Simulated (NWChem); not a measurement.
**One shape, several levels: C3H2ClF (SMILES FC1(Cl)C=C1)**

Aim: a comparison of 3 runs (HF/6-31G*, HF/def2-SVP, PBE0/def2-SVP) of C3H2ClF. 

The results are computed with NWChem 7.3.0.

## 1. Starting point

C3H2ClF: 7 atoms, total charge 0, spin state singlet. SMILES: `FC1(Cl)C=C1`. The coordinates come from a GFN2-xTB relaxation.

Bond lengths: F1–C2 1.367 Å, C2–Cl3 1.768 Å, C2–C4 1.471 Å, C2–C5 1.471 Å, C4–C5 1.314 Å, C4–H6 1.062 Å, C5–H7 1.063 Å. Some angles: F1–C2–Cl3 108.8°, F1–C2–C4 120.1°, F1–C2–C5 120.1°, Cl3–C2–C4 122.6°, Cl3–C2–C5 122.6°, C4–C2–C5 53.0°, C2–C4–C5 63.5°, C2–C5–C4 63.5°, C2–C4–H6 146.0°, C5–C4–H6 150.5°.

## 2. Energy and gradient at HF/6-31G(d) (spherical functions) (run 1)

File mol.xyz:

```xyz
7

F     -0.397780    -1.782630     0.122830
C      0.191400    -0.556210     0.254870
Cl     1.625950    -0.719060     1.274930
C     -0.629560     0.664080     0.230480
C      0.101430     0.427680    -0.835110
H     -1.326680     1.267200     0.758710
H      0.435240     0.698940    -1.806710
```

File run.py:

```python
from ase.io import read
from ase.calculators.nwchem import NWChem

system = read('mol.xyz')

calc = NWChem(
    label='mol',
    theory='scf',
    memory='2200 mb',
    basis='6-31G*',
    basispar='spherical bse',
    scf={'nopen': '0', 'rhf': None, 'thresh': '1e-08', 'maxiter': '80', 'print': 'low'},
)
system.calc = calc

forces = system.get_forces()
e = system.get_potential_energy()
print(f"E = {e:.6f} eV")
print("forces (eV/A):")
for s, f in zip(system.symbols, forces):
    print(f"{s:2s} {f[0]:10.5f} {f[1]:10.5f} {f[2]:10.5f}")
```

The run is started by

```console
export ASE_NWCHEM_COMMAND="nwchem PREFIX.nwi > PREFIX.nwo"
python run.py
```

The program printed:

```text
E = -18329.014893 eV
forces (eV/A):
F     0.50754    0.67121    0.19880
C    -0.97944    1.00952   -0.90081
Cl   -0.11699   -0.16764   -0.04196
C     1.46039   -1.24580   -1.21114
C    -0.77838   -0.51602    2.06856
H    -0.14815    0.16008    0.09354
H     0.05507    0.08865   -0.20697
```

The calculator wrote mol.nwi:

```
title "mol"

permanent_dir mol

scratch_dir mol

start mol

geometry units angstrom nocenter noautosym noautoz
  F  -3.9778000000000002e-01 -1.7826299999999999e+00 1.2282999999999999e-01
  C  1.9139999999999999e-01 -5.5620999999999998e-01 2.5486999999999999e-01
  Cl 1.6259500000000000e+00 -7.1906000000000003e-01 1.2749299999999999e+00
  C  -6.2956000000000001e-01 6.6408000000000000e-01 2.3047999999999999e-01
  C  1.0143000000000001e-01 4.2768000000000000e-01 -8.3511000000000002e-01
  H  -1.3266800000000001e+00 1.2672000000000001e+00 7.5871000000000000e-01
  H  4.3524000000000002e-01 6.9894000000000001e-01 -1.8067100000000000e+00
end

memory 2200 mb

basis spherical bse noprint
   * library 6-31G*
end

scf
  nopen 0
  rhf
  thresh 1e-08
  maxiter 80
  print low
end

task scf gradient
```

mol.nwo:

```text
Northwest Computational Chemistry Package (NWChem) 7.3.0
             --------------------------------------------------------

           Job information
           ---------------

    nwchem branch   = 7.3.0
    use scalapack   = T
    input           = mol.nwi
    prefix          = mol.
    data base       = mol/mol.db
    status          = startup
    nproc           =        1

           Memory information
           ------------------

    heap     =     72089596 doubles =      550.0 Mbytes
    stack    =     72089601 doubles =      550.0 Mbytes
    global   =    144179200 doubles =     1100.0 Mbytes (distinct from heap & stack)
    total    =    288358397 doubles =     2200.0 Mbytes
    verify   = yes
    hardfail = no

           Directory information
           ---------------------

  0 permanent = mol
  0 scratch   = mol

                                NWChem Input Module
                                -------------------

                                        mol
                                        ---

[... 28 lines left out ...]
            Nuclear Dipole moment (a.u.)
[... 71 lines left out ...]
 Forming initial guess at       0.0s

 Starting SCF solution at       0.3s

       Final RHF  results
       ------------------

         Total SCF energy =   -673.578878940952
      One-electron energy =  -1334.638430704138
      Two-electron energy =    456.954184601769
 Nuclear repulsion energy =    204.105367161417

        Time for solution =     13.4s

                              NWChem Gradients Module
                              -----------------------

                         RHF ENERGY GRADIENTS

    atom               coordinates                        gradient
                 x          y          z           x          y          z
   1 F      -0.751695  -3.368682   0.232115   -0.009870  -0.013053  -0.003866
   2 C       0.361694  -1.051084   0.481634    0.019047  -0.019632   0.017518
   3 Cl      3.072600  -1.358826   2.409268    0.002275   0.003260   0.000816
   4 C      -1.189696   1.254929   0.435544   -0.028400   0.024227   0.023553
   5 C       0.191675   0.808198  -1.578129    0.015137   0.010035  -0.040227
   6 H      -2.507062   2.394661   1.433754    0.002881  -0.003113  -0.001819
   7 H       0.822484   1.320805  -3.414187   -0.001071  -0.001724   0.004025

 Task  times  cpu:       16.9s     wall:       16.9s
 Total times  cpu:       16.9s     wall:       16.9s
```

Wall time 18 s (1 thread of Intel Xeon Platinum 8375C at 2.90GHz (Ice Lake), shared host); peak memory 0.1 GiB.

## 3. Energy and gradient at HF/def2-SVP (run 2)

File run.nw:

```
echo
START run
TITLE "C3H2ClF gradient"
memory total 2200 mb
charge 0
GEOMETRY units angstroms noautosym nocenter noautoz
 F     -0.397780    -1.782630     0.122830
 C      0.191400    -0.556210     0.254870
 Cl     1.625950    -0.719060     1.274930
 C     -0.629560     0.664080     0.230480
 C      0.101430     0.427680    -0.835110
 H     -1.326680     1.267200     0.758710
 H      0.435240     0.698940    -1.806710
END
BASIS spherical bse
 * library def2-SVP
END
SCF
 thresh 1e-08
 maxiter 80
END
TASK scf gradient
```

The run is started by

```console
nwchem run.nw > run.out
```

The program printed:

```text
[...]
  functions       =    84
[...]
  wavefunction    = RHF
[...]
         Total SCF energy =   -673.287245081045
      One-electron energy =  -1334.060793490069
      Two-electron energy =    456.668181247606
 Nuclear repulsion energy =    204.105367161417
        Time for solution =      9.3s
[...]
                         RHF ENERGY GRADIENTS
    atom               coordinates                        gradient
                 x          y          z           x          y          z
   1 F      -0.751695  -3.368682   0.232115   -0.011103  -0.017808  -0.003657
   2 C       0.361694  -1.051084   0.481634    0.019605  -0.014027   0.016658
   3 Cl      3.072600  -1.358826   2.409268    0.002014   0.002885   0.000721
   4 C      -1.189696   1.254929   0.435544   -0.030285   0.027475   0.024165
   5 C       0.191675   0.808198  -1.578129    0.015623   0.012518  -0.043067
   6 H      -2.507062   2.394661   1.433754    0.007559  -0.007348  -0.005441
   7 H       0.822484   1.320805  -3.414187   -0.003414  -0.003694   0.010622
[...]
```

Run time: 12 s. Hardware: 1 thread of Intel Xeon Platinum 8375C at 2.90GHz (Ice Lake), shared host; peak memory 0.1 GiB.

## 4. Energy and gradient at PBE0/def2-SVP (run 3)

File struct.xyz:

```xyz
7
C3H2ClF
F     -0.397780    -1.782630     0.122830
C      0.191400    -0.556210     0.254870
Cl     1.625950    -0.719060     1.274930
C     -0.629560     0.664080     0.230480
C      0.101430     0.427680    -0.835110
H     -1.326680     1.267200     0.758710
H      0.435240     0.698940    -1.806710
```

File run.py:

```python
from ase.io import read
from ase.calculators.nwchem import NWChem

molecule = read('struct.xyz')

calc = NWChem(
    label='struct',
    theory='dft',
    memory='2200 mb',
    basis='def2-SVP',
    basispar='spherical bse',
    dft={'xc': 'pbe0', 'mult': '1', 'grid': 'xfine', 'convergence': 'energy 1e-08', 'iterations': '100', 'mulliken': None},
)
molecule.calc = calc

forces = molecule.get_forces()
e = molecule.get_potential_energy()
print(f"E = {e:.6f} eV")
print("forces (eV/A):")
for s, f in zip(molecule.symbols, forces):
    print(f"{s:2s} {f[0]:10.5f} {f[1]:10.5f} {f[2]:10.5f}")
print("dipole (e A):", molecule.get_dipole_moment().round(4))
```

The run is started by

```console
export ASE_NWCHEM_COMMAND="nwchem PREFIX.nwi > PREFIX.nwo"
python run.py
```

The program printed:

```text
E = -18361.638338 eV
forces (eV/A):
F     0.27074    0.38834    0.09914
C    -0.64807    0.55274   -0.57150
Cl   -0.01368   -0.04654    0.00190
C     0.95064   -1.10228   -0.37204
C    -0.18795   -0.72983    1.29985
H    -0.66766    0.62673    0.47442
H     0.29599    0.31085   -0.93172
dipole (e A): [-0.1869  0.4908 -0.2371]
```

The calculator wrote struct.nwi:

```
title "struct"

permanent_dir struct

scratch_dir struct

start struct

geometry units angstrom nocenter noautosym noautoz
  F  -3.9778000000000002e-01 -1.7826299999999999e+00 1.2282999999999999e-01
  C  1.9139999999999999e-01 -5.5620999999999998e-01 2.5486999999999999e-01
  Cl 1.6259500000000000e+00 -7.1906000000000003e-01 1.2749299999999999e+00
  C  -6.2956000000000001e-01 6.6408000000000000e-01 2.3047999999999999e-01
  C  1.0143000000000001e-01 4.2768000000000000e-01 -8.3511000000000002e-01
  H  -1.3266800000000001e+00 1.2672000000000001e+00 7.5871000000000000e-01
  H  4.3524000000000002e-01 6.9894000000000001e-01 -1.8067100000000000e+00
end

memory 2200 mb

basis spherical bse noprint
   * library def2-SVP
end

dft
  xc pbe0
  mult 1
  grid xfine
  convergence energy 1e-08
  iterations 100
  mulliken
end

task dft gradient
```

struct.nwo:

```text
Northwest Computational Chemistry Package (NWChem) 7.3.0
             --------------------------------------------------------

           Job information
           ---------------

    nwchem branch   = 7.3.0
    use scalapack   = T
    input           = struct.nwi
    prefix          = struct.
    data base       = struct/struct.db
    status          = startup
    nproc           =        1

           Memory information
           ------------------

    heap     =     72089596 doubles =      550.0 Mbytes
    stack    =     72089601 doubles =      550.0 Mbytes
    global   =    144179200 doubles =     1100.0 Mbytes (distinct from heap & stack)
    total    =    288358397 doubles =     2200.0 Mbytes
    verify   = yes
    hardfail = no

           Directory information
           ---------------------

  0 permanent = struct
  0 scratch   = struct

                                NWChem Input Module
                                -------------------

                                      struct
                                      ------

[... 101 lines left out ...]
  convergence criterion.
[... 17 lines left out ...]
          Convergence on gradient requested:  5.00D-04
[... 26 lines left out ...]
          Convergence aids based upon iterative change in
[... 28 lines left out ...]
 1-e energy   =   -1332.177842
[... 48 lines left out ...]
         Total DFT energy =     -674.777768433669
[... 2 lines left out ...]
    Exchange-Corr. energy =      -55.300791355161
[... 664 lines left out ...]
          Convergence on energy requested:  1.00D-08
[... 24 lines left out ...]
          Spatial weights used:  Erf1
[... 4 lines left out ...]
          total energy or number of iterations.
[... 18 lines left out ...]
                            NWChem DFT Gradient Module
                            --------------------------

                                      struct

  charge          =   0.00
  wavefunction    = closed shell

                         DFT ENERGY GRADIENTS

    atom               coordinates                        gradient
                 x          y          z           x          y          z
   1 F      -0.751695  -3.368682   0.232115   -0.005265  -0.007552  -0.001928
   2 C       0.361694  -1.051084   0.481634    0.012603  -0.010749   0.011114
   3 Cl      3.072600  -1.358826   2.409268    0.000266   0.000905  -0.000037
   4 C      -1.189696   1.254929   0.435544   -0.018487   0.021436   0.007235
   5 C       0.191675   0.808198  -1.578129    0.003655   0.014193  -0.025278
   6 H      -2.507062   2.394661   1.433754    0.012984  -0.012188  -0.009226
   7 H       0.822484   1.320805  -3.414187   -0.005756  -0.006045   0.018119

                 ----------------------------------------
                 |  Time  |  1-e(secs)   |  2-e(secs)   |
                 ----------------------------------------
                 |  CPU   |       0.01   |       1.98   |
                 ----------------------------------------
                 |  WALL  |       0.01   |       1.98   |
                 ----------------------------------------

 Task  times  cpu:       28.0s     wall:       28.0s
 Total times  cpu:       28.0s     wall:       28.0s
```

Run time: 29 s. Hardware: 1 thread of Intel Xeon Platinum 8375C at 2.90GHz (Ice Lake), shared host; peak memory 0.14 GiB.

## 5. All runs side by side

```
run                            level  iteration cap  module  energy (Eh)  largest force (eV/Å)  wall time
  1  HF/6-31G* (spherical functions)             80     scf  -673.578879                 2.270       18 s
  2                      HF/def2-SVP             80     scf  -673.287245                 2.442       12 s
  3                    PBE0/def2-SVP            100     dft  -674.777768                 1.503       29 s
```

## 6. Summary of results

```
                       quantity          value
            run 3: total energy  -674.77777 Eh
           run 3: dipole moment         2.77 D
             run 3: HOMO energy       -7.95 eV
             run 3: LUMO energy       -0.69 eV
           run 3: HOMO–LUMO gap        7.26 eV
run 3: largest force on an atom     1.503 eV/Å
```

All runs together took 60 s, the longest 29 s.
